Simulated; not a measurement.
Input (wB97X-V/def2-TZVPD):

Input:
```yaml
crystal:
  periodic: [false, false, false]
  atoms:
    - {symbol: C, position_ang: [0.00913574, 0.00173503, -1.20562697]}
    - {symbol: C, position_ang: [-0.00077797, -0.00014775, 0.10266711]}
    - {symbol: H, position_ang: [0.02818759, 0.94008178, -1.73766571]}
    - {symbol: H, position_ang: [-0.00183081, -0.93507619, -1.74059173]}
    - {symbol: O, position_ang: [-0.00956292, -0.00181616, 1.26200208]}
basis:
  gaussian:
    orbitals: def2-TZVPD
hamiltonian:
  xc: {name: wB97X-V}
magnetization: {spin_polarized: true, initial_magnetization: 2}
```

Output:

```
Functional definition: wB97X-V
integrals: 0.04 GiB planned
634 factors; their error is unknown
integrals: 0.08 GiB planned
218 factors; integrals over basis functions are off by at most 2.4e-5 eV
mean field: 0.63 GiB planned
mean field evaluation 1: about -4147.1203 eV, gradient 2.3e1 eV
mean field evaluation 2: about -4147.3073 eV, gradient 2.4e1 eV
mean field evaluation 4: about -4149.1348 eV, gradient 1.0e0 eV
mean field evaluation 8: about -4149.1459 eV, gradient 2.5e-1 eV
mean field evaluation 16: about -4149.1462 eV, gradient 3.6e-4 eV
mean field -4149.14619925 eV, -152.4783104300 hartree, gradient 5.0e-5 eV, S^2 2.011940; 0 other end points of the search recorded, 0 dependent functions left out
reference -4149.14619839 eV, -152.4783103986 hartree; 12, 10 occupied and 120, 122 virtual orbitals, 634 factors
Total energy: -4149.14619839 eV, -152.4783103986 hartree
```
